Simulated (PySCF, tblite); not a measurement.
Isomers of C4H9P, one GFN2-xTB conformer each. Single-point energies are computed at PBE0/pcSseg-1 (PySCF, gas phase, no added dispersion term), electronic only.

| SMILES | GFN2-xTB relative energy (kcal/mol) |
| --- | --- |
| CC1CPC1 | 0.0 |
| C=CPCC | 19.7 |

Conformers: `[CH3:1][CH:2]1[CH2:3][PH:4][CH2:5]1` with C1–C2–C3–P4 -142°, C2–C3–P4–C5 17°, C3–P4–C5–C2 -17°, C1–C2–C5–P4 142°; `[CH2:1]=[CH:2][PH:3][CH2:4][CH3:5]` with C1–C2–P3–C4 120°, C2–P3–C4–C5 -168°.

**Question.** What does PBE0/pcSseg-1 give for the same structures?

**Answer.** 
```tsv
SMILES	PBE0/pcSseg-1 E (Eh)	PBE0/pcSseg-1 (kcal/mol)	GFN2-xTB (kcal/mol)	point group
CC1CPC1	-498.81253	0.0	0.0	Cs
C=CPCC	-498.79861	8.7	19.7	C1
```

Both levels put the same isomer lowest. As drawn, the lower has a four-membered ring, which the higher lacks; the higher has a C=C bond outside aromatic rings, which the lower lacks.

**Question.** Which frontier levels, dipoles and rotational constants go with these structures?

**Answer.** 
| SMILES | HOMO (eV, PBE0/pcSseg-1) | LUMO (eV) | dipole (D) | A, B, C (MHz) |
| --- | --- | --- | --- | --- |
| CC1CPC1 | -6.69 | 0.62 | 1.50 | 8923, 2799, 2356 |
| C=CPCC | -6.63 | -0.10 | 1.27 | 10722, 1894, 1784 |

**Question.** What happens when harmonic zero-point energies from GFN2-xTB frequencies are added?

**Answer.** 
```tsv
SMILES	ZPE (kcal/mol)	electronic (kcal/mol)	with ZPE (kcal/mol)
CC1CPC1	74.3	0.0	0.0
C=CPCC	72.3	8.7	6.7
```

The zero-point energies span 2.0 kcal/mol. The order is unchanged.

Wall time of the runs with 14 atoms in the input, where recorded: PBE0/pcSseg-1 NMR shielding in PySCF (2 runs), 15 to 50 s each. They ran on one thread of Arm Neoverse V1 (where recorded). Some hosts were shared with other jobs.
